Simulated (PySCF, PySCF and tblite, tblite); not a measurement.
# C₅H₉N: a scan of ring puckering, part 4 of 4

PySCF and tblite. Atoms count from 0.

## (20) Couplings, coordinate held at 8.2: B3LYP/6-31G*+pcJ-1

The job: settings as JSON, then the geometry in Å.

```
{"job": {"kind": "j", "xc": "B3LYP", "basis": {"default": "6-31G*", "H": "pcJ-1"}, "nuclei": ["H"], "every": 2, "pop": false}, "charge": 0, "multiplicity": 1}
C      2.493965    -0.152974     0.294798
C      1.227661     0.200083     0.420221
C      0.124819    -0.264410    -0.469970
C     -1.103278    -0.823958     0.280339
C     -1.852116     0.436850    -0.165525
N     -0.723395     0.806566    -1.025414
H      2.817474    -0.832388    -0.476433
H      3.258124     0.215360     0.958090
H      0.925436     0.886307     1.202806
H      0.517795    -0.907617    -1.263763
H     -0.973354    -0.941362     1.353385
H     -1.491563    -1.745800    -0.142338
H     -2.069346     1.135265     0.649701
H     -2.765819     0.273687    -0.741686
H     -0.363194     1.746782    -0.909075
```

Log:

```text
coarse grid: 12072 points
cycle   1  E = -250.6346421087  dE =  7.190e-01  |g| = 4.494e-01  |ddm| = 3.297e+00
cycle   2  E = -250.6248049113  dE =  9.837e-03  |g| = 5.052e-01  |ddm| = 1.031e+00
cycle   3  E = -250.6888753789  dE = -6.407e-02  |g| = 6.597e-02  |ddm| = 5.536e-01
cycle   4  E = -250.6896520890  dE = -7.767e-04  |g| = 2.664e-02  |ddm| = 7.973e-02
cycle   5  E = -250.6898160233  dE = -1.639e-04  |g| = 5.770e-03  |ddm| = 3.020e-02
cycle   6  E = -250.6898224769  dE = -6.454e-06  |g| = 2.470e-03  |ddm| = 6.595e-03
final grid: 115384 points
cycle   7  E = -250.6441105455  dE = -3.120e-05  |g| = 7.988e-03  |ddm| = 2.260e-02
cycle   8  E = -250.6440990186  dE =  1.153e-05  |g| = 1.048e-02  |ddm| = 1.582e-02
cycle   9  E = -250.6441266983  dE = -2.768e-05  |g| = 1.540e-03  |ddm| = 9.025e-03
cycle  10  E = -250.6441273140  dE = -6.157e-07  |g| = 2.872e-04  |ddm| = 1.583e-03
cycle  11  E = -250.6441273329  dE = -1.891e-08  |g| = 8.489e-05  |ddm| = 3.404e-04
cycle  12  E = -250.6441273346  dE = -1.753e-09  |g| = 2.162e-05  |ddm| = 9.992e-05
cycle  13  E = -250.6441273347  dE = -1.181e-10  |g| = 5.214e-06  |ddm| = 2.532e-05
converged SCF energy = -250.6441273347

Indirect spin-spin couplings (Hz)
  i      j    bonds     total        FC       PSO       DSO        SD
  6 H    7 H    2     -0.036     0.692     2.843    -3.572         -
  6 H    8 H    3     15.921    17.548     1.648    -3.275         -
  6 H   10 H    5     -0.212     0.051     0.474    -0.736         -
  6 H   11 H    5     -0.324    -0.157     0.331    -0.498         -
  6 H   12 H    6     -0.370    -0.022     0.733    -1.081         -
  6 H   13 H    6     -0.198     0.116     0.707    -1.022         -
  7 H    8 H    3     10.928    11.448     0.105    -0.625         -
  7 H    9 H    4     -1.037    -0.410     1.005    -1.633         -
  7 H   11 H    5     -0.448    -0.055     0.776    -1.169         -
  7 H   12 H    6     -0.250    -0.015     0.478    -0.713         -
  7 H   13 H    6     -0.197     0.167     0.796    -1.161         -
  8 H    9 H    3      9.135    10.114     1.830    -2.809         -
  8 H   10 H    4      0.173    -0.249    -0.698     1.121         -
  8 H   11 H    4     -0.658    -0.166     1.162    -1.654         -
  8 H   12 H    5      0.330     0.020    -0.687     0.997         -
  8 H   13 H    5     -0.417     0.005     0.963    -1.385         -
  9 H   10 H    3      3.777     4.414     1.442    -2.079         -
  9 H   11 H    3      8.994     8.803    -0.078     0.269         -
  9 H   12 H    4     -0.866    -0.051     1.631    -2.446         -
  9 H   13 H    4     -1.018    -0.566     0.939    -1.390         -
  9 H   14 H    3      2.615     3.338     1.727    -2.449         -
 10 H   11 H    2    -12.550   -12.135     1.999    -2.415         -
 10 H   12 H    3     11.142    11.006     0.012     0.123         -
 10 H   13 H    3      4.672     5.362     1.484    -2.174         -
 10 H   14 H    4      2.084     2.697     1.277    -1.890         -
 11 H   12 H    3      6.954     7.740     1.652    -2.438         -
 11 H   13 H    3     10.073     9.986     0.081     0.005         -
 11 H   14 H    4     -1.916    -1.012     1.934    -2.838         -
 12 H   13 H    2     -8.299    -7.850     1.895    -2.344         -
 12 H   14 H    3     10.575    10.465     0.240    -0.129         -
 13 H   14 H    3      3.039     3.825     1.791    -2.576         -
```

Run time: 9.3 s. Hardware: 1 thread of AMD EPYC 9R45, shared host; peak memory 0.8 GiB.

In short: HOMO -5.83 eV, LUMO 0.29 eV; dipole 1.19 D.

## (21) Couplings, coordinate held at 34.2: B3LYP/6-31G*+pcJ-1

The job: settings as JSON, then the geometry in Å.

```
{"job": {"kind": "j", "xc": "B3LYP", "basis": {"default": "6-31G*", "H": "pcJ-1"}, "nuclei": ["H"], "every": 2, "pop": false}, "charge": 0, "multiplicity": 1}
C      2.403884    -0.008972     0.394738
C      1.111892     0.265388     0.434933
C      0.123733    -0.365391    -0.478489
C     -1.158294    -0.936866     0.150946
C     -1.652154     0.506011     0.031477
N     -0.851471     0.547802    -1.191840
H      2.809398    -0.717406    -0.309188
H      3.107158     0.456722     1.063923
H      0.738382     0.980743     1.154400
H      0.645022    -1.022078    -1.184397
H     -1.083156    -1.383285     1.142320
H     -1.674746    -1.591650    -0.538927
H     -1.320237     1.151614     0.847264
H     -2.721364     0.666918    -0.140282
H     -0.478398     1.461912    -1.451190
```

Log:

```text
coarse grid: 12072 points
cycle   1  E = -250.6271471480  dE =  7.416e-01  |g| = 4.380e-01  |ddm| = 3.274e+00
cycle   2  E = -250.6164295238  dE =  1.072e-02  |g| = 4.980e-01  |ddm| = 9.663e-01
cycle   3  E = -250.6784962910  dE = -6.207e-02  |g| = 7.149e-02  |ddm| = 5.286e-01
cycle   4  E = -250.6794153173  dE = -9.190e-04  |g| = 2.919e-02  |ddm| = 8.396e-02
cycle   5  E = -250.6796132103  dE = -1.979e-04  |g| = 6.367e-03  |ddm| = 3.171e-02
cycle   6  E = -250.6796212337  dE = -8.023e-06  |g| = 2.503e-03  |ddm| = 7.064e-03
final grid: 115384 points
cycle   7  E = -250.6326370292  dE = -3.474e-05  |g| = 8.034e-03  |ddm| = 2.411e-02
cycle   8  E = -250.6326273651  dE =  9.664e-06  |g| = 1.019e-02  |ddm| = 1.631e-02
cycle   9  E = -250.6326535718  dE = -2.621e-05  |g| = 9.772e-04  |ddm| = 9.141e-03
cycle  10  E = -250.6326537899  dE = -2.181e-07  |g| = 3.742e-04  |ddm| = 1.132e-03
cycle  11  E = -250.6326538238  dE = -3.398e-08  |g| = 8.756e-05  |ddm| = 4.078e-04
cycle  12  E = -250.6326538257  dE = -1.857e-09  |g| = 2.316e-05  |ddm| = 9.732e-05
cycle  13  E = -250.6326538258  dE = -1.427e-10  |g| = 1.924e-06  |ddm| = 2.279e-05
converged SCF energy = -250.6326538258

Indirect spin-spin couplings (Hz)
  i      j    bonds     total        FC       PSO       DSO        SD
  6 H    7 H    2      0.353     1.086     2.832    -3.565         -
  6 H    8 H    3     15.846    17.468     1.645    -3.267         -
  6 H   11 H    5     -0.380    -0.156     0.482    -0.705         -
  6 H   12 H    6     -0.290     0.076     0.703    -1.069         -
  7 H    8 H    3     11.133    11.641     0.065    -0.573         -
  7 H    9 H    4     -0.897    -0.264     1.011    -1.644         -
  7 H   11 H    5     -0.372     0.055     0.883    -1.310         -
  7 H   12 H    6     -0.183    -0.021     0.297    -0.459         -
  8 H    9 H    3     10.136    11.131     1.808    -2.802         -
  8 H   11 H    4     -0.844    -0.297     1.290    -1.837         -
  8 H   12 H    5      0.614    -0.402    -2.282     3.298         -
  8 H   13 H    5     -0.485    -0.182     0.774    -1.076         -
  8 H   14 H    4     -0.150    -0.244    -0.165     0.259         -
  9 H   10 H    3     -0.167     0.310     1.103    -1.580         -
  9 H   11 H    3      6.802     6.689     0.027     0.087         -
  9 H   12 H    4     -1.675    -0.880     1.566    -2.361         -
  9 H   13 H    4      3.690     4.362     1.545    -2.217         -
  9 H   14 H    3     -0.281     0.220     1.214    -1.716         -
 10 H   11 H    2     -8.269    -7.774     2.052    -2.548         -
 10 H   12 H    3      4.176     4.196     0.249    -0.269         -
 10 H   13 H    3     -0.202     0.323     1.136    -1.660         -
 10 H   14 H    4     10.272    11.059     1.884    -2.671         -
 11 H   12 H    3      9.720    10.653     1.935    -2.868         -
 11 H   13 H    3      6.411     6.448     0.255    -0.292         -
 11 H   14 H    4     -0.498     0.368     1.908    -2.775         -
 12 H   13 H    2     -5.123    -4.721     1.830    -2.232         -
 12 H   14 H    3      7.231     7.302     0.420    -0.491         -
 13 H   14 H    3     -0.488     0.100     1.337    -1.925         -
```

Wall time 9.1 s (1 thread of AMD EPYC 9R45, shared host); peak memory 0.8 GiB.

This run: HOMO -6.29 eV, LUMO 0.20 eV; dipole 1.15 D.

## (22) The scan in numbers

The job: settings as JSON, then the geometry in Å.

```
{"job": {"smiles": "C=CC1CCN1", "charge": 0, "mult": 1, "motion": "ring puckering", "what": "4-membered ring", "atoms": [2, 3, 4, 5], "ring": [2, 3, 4, 5], "study": "scan", "drives": [{"terms": [["t", [2, 3, 4, 5], 1]], "values": [-40, -32, -24, -16, -8, 0, 8, 16, 24, 32, 40]}], "seed": 161, "jobs": [{"kind": "nmr", "xc": "PBE0", "basis": "pcSseg-1", "solvent": "chloroform", "every": 1}, {"kind": "j", "xc": "B3LYP", "basis": {"default": "6-31G*", "H": "pcJ-1"}, "nuclei": ["H"], "every": 2}], "xc": "PBE0", "basis": "pcSseg-1", "kind": "scan"}, "charge": 0, "multiplicity": 1}
C      2.475598    -0.130628     0.320146
C      1.202818     0.206112     0.421305
C      0.123134    -0.286476    -0.482907
C     -1.108965    -0.846683     0.259813
C     -1.827070     0.449806    -0.131007
N     -0.735491     0.765357    -1.055626
H      2.818308    -0.816154    -0.437384
H      3.225537     0.257490     0.988464
H      0.877745     0.898773     1.188622
H      0.541306    -0.932662    -1.261413
H     -0.974430    -1.019175     1.324943
H     -1.524629    -1.734727    -0.206733
H     -1.949918     1.148839     0.703833
H     -2.785247     0.340563    -0.643902
H     -0.363108     1.707553    -1.010065
```

Log:

```text
coordinate    xTB      DFT (kcal/mol)
   -33.90   11.512   10.755
   -28.20    6.720    6.111
   -22.00    3.688    3.463
   -15.00    1.991    2.283
    -7.50    1.081    1.804
     0.40    0.458    1.271
     8.20    0.000    0.534
    15.60    0.029    0.000
    22.40    1.097    0.492
    28.60    3.708    2.606
    34.20    8.183    6.880
```

Shieldings (ppm) of atoms that vary much, hydrogens weighed ten times:

| coordinate (°) | DFT energy (kcal/mol) | N5 | C3 | H10 | H14 | H12 |
| --- | --- | --- | --- | --- | --- | --- |
| -33.9 | 10.76 | 167.0 | 143.6 | 29.37 | 30.03 | 28.75 |
| -28.2 | 6.11 | 181.2 | 145.1 | 29.25 | 29.88 | 28.72 |
| -22.0 | 3.46 | 194.3 | 147.7 | 29.15 | 29.77 | 28.63 |
| -15.0 | 2.28 | 206.2 | 151.3 | 29.13 | 29.78 | 28.46 |
| -7.5 | 1.80 | 216.0 | 155.3 | 29.25 | 29.98 | 28.23 |
| 0.4 | 1.27 | 222.0 | 158.5 | 29.48 | 30.31 | 27.98 |
| 8.2 | 0.53 | 223.3 | 159.9 | 29.76 | 30.63 | 27.80 |
| 15.6 | 0.00 | 220.8 | 159.2 | 29.99 | 30.83 | 27.71 |
| 22.4 | 0.49 | 216.2 | 157.4 | 30.17 | 30.90 | 27.71 |
| 28.6 | 2.61 | 210.1 | 155.0 | 30.25 | 30.85 | 27.73 |
| 34.2 | 6.88 | 202.6 | 152.9 | 30.28 | 30.72 | 27.75 |

Couplings (Hz) that vary most:

| coordinate (°) | H13–H14 | H9–H14 | H10–H13 | H10–H14 | H11–H12 | H9–H10 |
| --- | --- | --- | --- | --- | --- | --- |
| -33.9 | 14.0 | 10.2 | 9.6 | 0.2 | -0.3 | 8.4 |
| -22.0 | 12.5 | 10.8 | 10.6 | -0.3 | 0.5 | 8.9 |
| -7.5 | 8.4 | 7.5 | 9.3 | -0.3 | 2.9 | 7.6 |
| 8.2 | 3.0 | 2.6 | 4.7 | 2.1 | 7.0 | 3.8 |
| 22.4 | 0.4 | 0.4 | 1.1 | 6.1 | 9.5 | 0.9 |
| 34.2 | -0.5 | -0.3 | -0.2 | 10.3 | 9.7 | -0.2 |

## (23) Results

What follows sums up all 4 parts.

| quantity | value |
| --- | --- |
| energy range along the scan | DFT 10.76, xTB 11.51 kcal/mol |
| range of σ(N5) | 167.0 to 223.3 ppm |

What this shows: The coupling H13–H14 swings from -0.5 to 14.0 Hz along the coordinate. The DFT energy changes by 10.76 kcal/mol over the points computed, against kT of 0.59 kcal/mol at 298 K.
